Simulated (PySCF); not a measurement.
# CH4: NMR shifts at several levels of theory

Aim: compute the NMR shifts of CH4 (`C`) at several levels, and see how far they spread and what each costs.

Computed with PySCF 2.14.0, with density-fitted response routines of our own, on a single molecule in the gas phase. Atoms are numbered from 0 throughout.

### Step 1. The starting structure

5 atoms, charge 0, multiplicity 1; geometry from: PBE0-D3(BJ)/def2-SVP.

Bonds of the start (Å): C0–H1 1.10, C0–H2 1.10, C0–H3 1.10, C0–H4 1.10.

### Step 2. Shielding tensors: OPBE/pcSseg-1

The job: settings as JSON, then the geometry in Å.

```
{"job": {"kind": "nmr", "xc": "OPBE", "basis": "pcSseg-1", "pop": false}, "charge": 0, "multiplicity": 1}
C     -0.000022     0.000034     0.000009
H     -0.716135    -0.285643    -0.781856
H      0.117774     1.091749     0.007338
H     -0.372299    -0.334535     0.977377
H      0.970749    -0.471426    -0.202763
```

With the program's defaults for keys left out, this is: GIAO OPBE/pcSseg-1 NMR shielding, non-relativistic, gas phase.

What it wrote:

```text
coarse grid: 3568 points
cycle   1  E = -40.4589580734  dE = -1.895e-01  |g| = 3.509e-01  |ddm| = 1.592e+00
cycle   2  E = -40.4239434044  dE =  3.501e-02  |g| = 4.997e-01  |ddm| = 6.907e-01
cycle   3  E = -40.4935361500  dE = -6.959e-02  |g| = 4.161e-03  |ddm| = 4.095e-01
cycle   4  E = -40.4935410602  dE = -4.910e-06  |g| = 6.201e-04  |ddm| = 4.393e-03
final grid: 32696 points
cycle   5  E = -40.4954116104  dE = -2.321e-05  |g| = 6.670e-03  |ddm| = 1.656e-02
cycle   6  E = -40.4953993632  dE =  1.225e-05  |g| = 9.616e-03  |ddm| = 1.216e-02
cycle   7  E = -40.4954235436  dE = -2.418e-05  |g| = 6.782e-05  |ddm| = 6.900e-03
cycle   8  E = -40.4954235449  dE = -1.302e-09  |g| = 1.852e-05  |ddm| = 7.731e-05
cycle   9  E = -40.4954235450  dE = -1.032e-10  |g| = 2.670e-06  |ddm| = 2.121e-05
converged SCF energy = -40.4954235450

GIAO shielding tensors (ppm)
atom      isotropic    diamagn.    paramagn.     s11        s22        s33       span
  0 C      189.282     250.146     -60.865    189.280    189.281    189.284      0.004
  1 H       30.973      29.902       1.072     27.967     27.967     36.987      9.021
  2 H       30.973      29.901       1.072     27.966     27.966     36.987      9.020
  3 H       30.973      29.901       1.072     27.966     27.966     36.987      9.021
  4 H       30.973      29.901       1.072     27.966     27.966     36.987      9.020
```

It took 0.6 s on 1 thread, shared host.

Shifts follow as δ = σ(reference) − σ, with reference shieldings (ppm) from runs at the same level and on the same kind of geometry: ¹H TMS 31.23, ¹³C TMS 185.1. The references are single molecules in the gas phase. Atoms listed in one row are averaged.

```csv
atoms,environment,σ (ppm),δ (ppm)
C0,methane carbon,189.3,-4.1
"H1, H2, H3, H4",hydrogen on a methane carbon,30.97,0.26
```

### Step 3. NMR shieldings: B97-D/pcSseg-1

The job: settings as JSON, then the geometry in Å.

```
{"job": {"kind": "nmr", "xc": "B97-D", "basis": "pcSseg-1", "pop": false}, "charge": 0, "multiplicity": 1}
C     -0.000022     0.000034     0.000009
H     -0.716135    -0.285643    -0.781856
H      0.117774     1.091749     0.007338
H     -0.372299    -0.334535     0.977377
H      0.970749    -0.471426    -0.202763
```

Level: GIAO B97-D/pcSseg-1 NMR shielding, non-relativistic, gas phase.

What it wrote:

```text
coarse grid: 3568 points
cycle   1  E = -40.4452402290  dE = -1.855e-01  |g| = 3.503e-01  |ddm| = 1.592e+00
cycle   2  E = -40.4090718586  dE =  3.617e-02  |g| = 5.021e-01  |ddm| = 6.642e-01
cycle   3  E = -40.4792966326  dE = -7.022e-02  |g| = 3.096e-03  |ddm| = 3.993e-01
cycle   4  E = -40.4792996156  dE = -2.983e-06  |g| = 2.958e-04  |ddm| = 4.288e-03
final grid: 32696 points
cycle   5  E = -40.4847599702  dE = -1.315e-05  |g| = 4.127e-03  |ddm| = 8.995e-03
cycle   6  E = -40.4847550373  dE =  4.933e-06  |g| = 5.983e-03  |ddm| = 7.046e-03
cycle   7  E = -40.4847643345  dE = -9.297e-06  |g| = 4.510e-05  |ddm| = 4.205e-03
cycle   8  E = -40.4847643350  dE = -4.627e-10  |g| = 1.710e-05  |ddm| = 5.570e-05
converged SCF energy = -40.4847643350

GIAO shielding tensors (ppm)
atom      isotropic    diamagn.    paramagn.     s11        s22        s33       span
  0 C      183.541     248.663     -65.122    183.539    183.541    183.543      0.004
  1 H       31.101      30.011       1.090     28.223     28.223     36.857      8.635
  2 H       31.101      30.011       1.090     28.222     28.222     36.857      8.635
  3 H       31.100      30.011       1.089     28.222     28.222     36.857      8.635
  4 H       31.101      30.011       1.090     28.223     28.223     36.857      8.635
```

Wall time 0.8 s (1 thread, shared host).

Key values: δ C0 -4.4, H1 0.31 ppm (means over like atoms).

### Step 4. Shielding tensors: BHandHLYP/pcSseg-1

The job: settings as JSON, then the geometry in Å.

```
{"job": {"kind": "nmr", "xc": "BHandHLYP", "basis": "pcSseg-1", "pop": false}, "charge": 0, "multiplicity": 1}
C     -0.000022     0.000034     0.000009
H     -0.716135    -0.285643    -0.781856
H      0.117774     1.091749     0.007338
H     -0.372299    -0.334535     0.977377
H      0.970749    -0.471426    -0.202763
```

With the program's defaults for keys left out, this is: GIAO BHandHLYP/pcSseg-1 NMR shielding, non-relativistic, gas phase.

What it wrote:

```text
coarse grid: 3568 points
cycle   1  E = -40.4647169916  dE = -2.026e-01  |g| = 1.794e-01  |ddm| = 1.526e+00
cycle   2  E = -40.4688480010  dE = -4.131e-03  |g| = 1.338e-01  |ddm| = 2.117e-01
cycle   3  E = -40.4733243831  dE = -4.476e-03  |g| = 8.385e-03  |ddm| = 8.497e-02
cycle   4  E = -40.4733455535  dE = -2.117e-05  |g| = 2.445e-04  |ddm| = 8.358e-03
cycle   5  E = -40.4733455797  dE = -2.626e-08  |g| = 1.063e-05  |ddm| = 4.394e-04
final grid: 32696 points
cycle   6  E = -40.4786359771  dE = -3.219e-06  |g| = 1.924e-03  |ddm| = 3.816e-03
cycle   7  E = -40.4786362820  dE = -3.049e-07  |g| = 1.579e-03  |ddm| = 2.142e-03
cycle   8  E = -40.4786368979  dE = -6.159e-07  |g| = 1.623e-05  |ddm| = 9.571e-04
cycle   9  E = -40.4786368980  dE = -8.743e-11  |g| = 2.252e-06  |ddm| = 2.093e-05
converged SCF energy = -40.4786368980

GIAO shielding tensors (ppm)
atom      isotropic    diamagn.    paramagn.     s11        s22        s33       span
  0 C      187.428     248.859     -61.431    187.426    187.427    187.430      0.004
  1 H       30.999      29.944       1.055     27.865     27.865     37.267      9.402
  2 H       30.999      29.944       1.055     27.865     27.865     37.267      9.402
  3 H       30.999      29.944       1.055     27.865     27.865     37.267      9.402
  4 H       30.999      29.944       1.055     27.865     27.865     37.267      9.402
```

Run time: 0.7 s. Hardware: 1 thread, shared host.

This run: δ C0 -3.5, H1 0.44 ppm (means over like atoms).

### Step 5. Nuclear shieldings: LC-wPBE/pcSseg-1

The job: settings as JSON, then the geometry in Å.

```
{"job": {"kind": "nmr", "xc": "LC-wPBE", "basis": "pcSseg-1", "pop": false}, "charge": 0, "multiplicity": 1}
C     -0.000022     0.000034     0.000009
H     -0.716135    -0.285643    -0.781856
H      0.117774     1.091749     0.007338
H     -0.372299    -0.334535     0.977377
H      0.970749    -0.471426    -0.202763
```

Method: GIAO LC-wPBE/pcSseg-1 NMR shielding, non-relativistic, gas phase.

What it wrote:

```text
coarse grid: 3568 points
cycle   1  E = -40.4770476510  dE = -2.047e-01  |g| = 1.187e-01  |ddm| = 1.522e+00
cycle   2  E = -40.4796644488  dE = -2.617e-03  |g| = 6.614e-02  |ddm| = 1.137e-01
cycle   3  E = -40.4806825095  dE = -1.018e-03  |g| = 8.216e-03  |ddm| = 3.941e-02
cycle   4  E = -40.4807009108  dE = -1.840e-05  |g| = 2.526e-04  |ddm| = 6.756e-03
cycle   5  E = -40.4807009396  dE = -2.874e-08  |g| = 2.522e-05  |ddm| = 5.104e-04
final grid: 32696 points
cycle   6  E = -40.4880124971  dE = -1.048e-05  |g| = 2.529e-03  |ddm| = 8.168e-03
cycle   7  E = -40.4880133891  dE = -8.920e-07  |g| = 1.681e-03  |ddm| = 2.088e-03
cycle   8  E = -40.4880140305  dE = -6.413e-07  |g| = 6.267e-05  |ddm| = 9.305e-04
cycle   9  E = -40.4880140323  dE = -1.856e-09  |g| = 9.750e-06  |ddm| = 9.808e-05
cycle  10  E = -40.4880140324  dE = -5.524e-11  |g| = 7.108e-07  |ddm| = 2.754e-05
converged SCF energy = -40.4880140324

GIAO shielding tensors (ppm)
atom      isotropic    diamagn.    paramagn.     s11        s22        s33       span
  0 C      191.498     250.061     -58.562    191.497    191.498    191.501      0.004
  1 H       30.929      29.918       1.010     27.736     27.736     37.314      9.578
  2 H       30.928      29.918       1.010     27.736     27.736     37.313      9.577
  3 H       30.928      29.918       1.010     27.736     27.736     37.313      9.577
  4 H       30.928      29.918       1.010     27.736     27.736     37.313      9.577
```

Wall time 1.1 s (1 thread, shared host).

Key values: δ C0 -2.9, H1 0.40 ppm (means over like atoms).

### Step 6. Shielding tensors: LDA/pcSseg-2

The job: settings as JSON, then the geometry in Å.

```
{"job": {"kind": "nmr", "xc": "LDA", "basis": "pcSseg-2", "pop": false}, "charge": 0, "multiplicity": 1}
C     -0.000022     0.000034     0.000009
H     -0.716135    -0.285643    -0.781856
H      0.117774     1.091749     0.007338
H     -0.372299    -0.334535     0.977377
H      0.970749    -0.471426    -0.202763
```

Level: GIAO LDA/pcSseg-2 NMR shielding, non-relativistic, gas phase.

What it wrote:

```text
coarse grid: 3568 points
cycle   1  E = -40.0680452264  dE = -1.797e-01  |g| = 4.402e-01  |ddm| = 1.217e+00
cycle   2  E = -39.9963430995  dE =  7.170e-02  |g| = 6.654e-01  |ddm| = 5.636e-01
cycle   3  E = -40.1179904728  dE = -1.216e-01  |g| = 1.361e-02  |ddm| = 3.722e-01
cycle   4  E = -40.1180476879  dE = -5.722e-05  |g| = 5.581e-04  |ddm| = 9.967e-03
cycle   5  E = -40.1180477566  dE = -6.866e-08  |g| = 3.739e-05  |ddm| = 3.097e-04
final grid: 32696 points
cycle   6  E = -40.1178864199  dE = -3.533e-05  |g| = 3.555e-03  |ddm| = 1.176e-02
cycle   7  E = -40.1178819576  dE =  4.462e-06  |g| = 5.485e-03  |ddm| = 4.426e-03
cycle   8  E = -40.1178893878  dE = -7.430e-06  |g| = 9.697e-05  |ddm| = 2.725e-03
cycle   9  E = -40.1178893904  dE = -2.683e-09  |g| = 9.897e-06  |ddm| = 5.967e-05
cycle  10  E = -40.1178893905  dE = -2.579e-11  |g| = 3.354e-06  |ddm| = 9.728e-06
converged SCF energy = -40.1178893905

GIAO shielding tensors (ppm)
atom      isotropic    diamagn.    paramagn.     s11        s22        s33       span
  0 C      191.142     245.617     -54.475    191.140    191.141    191.144      0.004
  1 H       30.772      29.483       1.289     27.563     27.563     37.189      9.626
  2 H       30.772      29.483       1.289     27.563     27.563     37.189      9.626
  3 H       30.772      29.483       1.289     27.563     27.563     37.189      9.626
  4 H       30.772      29.483       1.289     27.563     27.563     37.189      9.626
```

Wall time 1.7 s (1 thread, shared host).

Key values: δ C0 -10.9, H1 0.00 ppm (means over like atoms).

### Step 7. Shielding tensors: BLYP/pcSseg-2

The job: settings as JSON, then the geometry in Å.

```
{"job": {"kind": "nmr", "xc": "BLYP", "basis": "pcSseg-2", "pop": false}, "charge": 0, "multiplicity": 1}
C     -0.000022     0.000034     0.000009
H     -0.716135    -0.285643    -0.781856
H      0.117774     1.091749     0.007338
H     -0.372299    -0.334535     0.977377
H      0.970749    -0.471426    -0.202763
```

Method: GIAO BLYP/pcSseg-2 NMR shielding, non-relativistic, gas phase.

What it wrote:

```text
coarse grid: 3568 points
cycle   1  E = -40.4534469751  dE = -1.814e-01  |g| = 4.215e-01  |ddm| = 1.169e+00
cycle   2  E = -40.3857157436  dE =  6.773e-02  |g| = 6.401e-01  |ddm| = 5.808e-01
cycle   3  E = -40.5002747118  dE = -1.146e-01  |g| = 1.047e-02  |ddm| = 3.789e-01
cycle   4  E = -40.5003090502  dE = -3.434e-05  |g| = 6.850e-04  |ddm| = 8.695e-03
cycle   5  E = -40.5003091657  dE = -1.156e-07  |g| = 5.458e-05  |ddm| = 4.260e-04
final grid: 32696 points
cycle   6  E = -40.5029042689  dE = -3.855e-05  |g| = 6.243e-03  |ddm| = 1.459e-02
cycle   7  E = -40.5028908075  dE =  1.346e-05  |g| = 9.535e-03  |ddm| = 7.890e-03
cycle   8  E = -40.5029135596  dE = -2.275e-05  |g| = 1.804e-04  |ddm| = 4.977e-03
cycle   9  E = -40.5029135694  dE = -9.813e-09  |g| = 2.709e-05  |ddm| = 1.360e-04
cycle  10  E = -40.5029135696  dE = -2.245e-10  |g| = 6.058e-06  |ddm| = 2.205e-05
converged SCF energy = -40.5029135696

GIAO shielding tensors (ppm)
atom      isotropic    diamagn.    paramagn.     s11        s22        s33       span
  0 C      182.766     242.111     -59.346    182.763    182.765    182.768      0.005
  1 H       31.174      29.800       1.374     28.266     28.266     36.988      8.722
  2 H       31.173      29.799       1.374     28.266     28.266     36.988      8.722
  3 H       31.174      29.800       1.374     28.266     28.266     36.988      8.722
  4 H       31.173      29.800       1.374     28.266     28.266     36.988      8.722
```

Run time: 2.1 s. Hardware: 1 thread, shared host.

In short: δ C0 -7.8, H1 0.20 ppm (means over like atoms).

[end of part 1 of 2]
